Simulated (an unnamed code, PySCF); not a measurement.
How the smallest direct gap on the k points sampled of rock-salt LiCl moves with the method

No measured value is used here.

Problem. Put these levels in order of the smallest direct gap on the k points sampled that they give for rock-salt LiCl, smallest first: G0W0@PBE0 (PySCF), PBE (unnamed code), PBEsol (unnamed code), RPBE (unnamed code), r²SCAN (unnamed code).

Solution. PBEsol (6.09 eV), PBE (6.29 eV), RPBE (6.55 eV), r²SCAN (7.19 eV), G0W0@PBE0 (9.64 eV)

Computed values are for a static lattice.  A ± on a computed value is a rough bar: the spread of its extrapolation, a floor set from checks against published values, or a statistical error. Values are at the measured cell. Cutoffs differ between the levels. The unnamed code's density-functional and Hartree–Fock values are scalar-relativistic unless marked +SOC, with PAW data made under PBE.
